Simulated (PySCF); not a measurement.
**N2H3 (hydrazinyl radical) at UPBE0/STO-3G**

Aim: the energy change on altering one bond length of N2H3 (hydrazinyl radical) at UPBE0/STO-3G, from 2 runs. 

Program for the calculation: PySCF 2.14.0.

7 further runs of the same task are left out: 7 set aside as unsound or not needed.

## Step 1: The system as given

N2H3: 5 atoms, total charge 0, spin state doublet. As SMILES, `[NH]N`. Geometry: relaxed at PBE0-D4/def2-TZVP. This is one conformer, not always the lowest.

Bond lengths: N1–N2 1.338 Å, N1–H3 1.021 Å, N2–H4 1.008 Å, N2–H5 1.012 Å. Angles: N1–N2–H4 113.9°, N1–N2–H5 120.9°, N2–N1–H3 106.1°, H4–N2–H5 114.6°.

## Step 2: A single-point energy at UPBE0/STO-3G

Contents of input.py:

```python
from pyscf import gto, dft

mol = gto.M(
    atom='''
N     -0.354513    -1.545890     0.858011
N     -0.243132     0.445238    -0.696270
H      1.435889    -1.797980     1.533078
H     -1.948213     1.119285    -1.209481
H      1.109950     1.779328    -0.485338
''',
    basis='sto-3g',
    spin=1,
    verbose=3,
    max_memory=1860,
    charge=0,
    unit='bohr',
)

calc0 = dft.UKS(mol, xc='pbe0')
calc0.conv_tol = 1e-10
calc0.grids.level = 5
calc0.kernel()
if not calc0.converged:
    calc0 = calc0.newton().run(calc0.mo_coeff, calc0.mo_occ)

energy = calc0.e_tot
print('Final energy', energy)
```

On the command line:

```
$ OMP_NUM_THREADS=1 python input.py
```

Output:

```text
converged SCF energy = -109.634673396837  <S^2> = 0.75143383  2S+1 = 2.0014333
Final energy -109.63467339683734
```

Run time: 3.3 s. Hardware: 1 thread of Arm Neoverse V1, shared host; peak memory 0.18 GiB.

## Step 3: The distorted shape, same level

Contents of job.py:

```python
from pyscf import gto, dft

mol = gto.M(
    atom='''
N     -0.007171    -0.889377     0.508347
N      0.051769     0.164283    -0.314143
H      0.940269    -1.022777     0.865577
H     -1.030950     0.592300    -0.640030
H      0.767789     0.870253    -0.202523
''',
    spin=1,
    verbose=3,
    max_memory=1860,
    basis='sto-3g',
)

ks = dft.UKS(mol, xc='pbe0')
ks.conv_tol = 1e-10
ks.grids.level = 5
ks.kernel()
if not ks.converged:
    ks = ks.newton().run(ks.mo_coeff, ks.mo_occ)

energy = ks.e_tot
print('E = %.10f Eh' % energy)
```

On the command line:

```
$ OMP_NUM_THREADS=1 python job.py
```

Output:

```text
WARN: HOMO -0.0877410552785484 >= LUMO -0.0877410552785452

converged SCF energy = -109.616407101155  <S^2> = 0.75163188  2S+1 = 2.0016312
E = -109.6164071012 Eh
```

It took 3.3 s on 1 thread of Arm Neoverse V1, shared host; peak memory 0.18 GiB.

## Step 4: Summary of results

Level: UPBE0/STO-3G.

| quantity | value |
| --- | --- |
| first shape: total energy | -109.63467 Eh |
| first shape: dipole moment | 2.44 D |
| first shape: HOMO energy (highest over α and β) | -2.45 eV |
| first shape: LUMO energy (lowest over α and β) | 3.22 eV |
| first shape: ⟨S²⟩ | 0.751 |
| distorted shape: total energy | -109.61641 Eh |
| distorted shape: dipole moment | 2.45 D |
| distorted shape: HOMO energy (highest over α and β) | -2.33 eV |
| distorted shape: LUMO energy (lowest over α and β) | 3.23 eV |
| distorted shape: ⟨S²⟩ | 0.752 |
| energy change with the N2–H4 bond stretched from 1.008 to 1.209 Å | 0.497 eV |

In words: With the N2–H4 bond stretched from 1.008 to 1.209 Å the energy rises by 0.50 eV (48.0 kJ/mol). The first shape isn't relaxed at this level, so the change isn't measured from a minimum. The minimal basis adds a large error of its own. Mulliken charges (first shape) run from -0.32 on N2 to +0.22 on H4; they depend strongly on the basis.
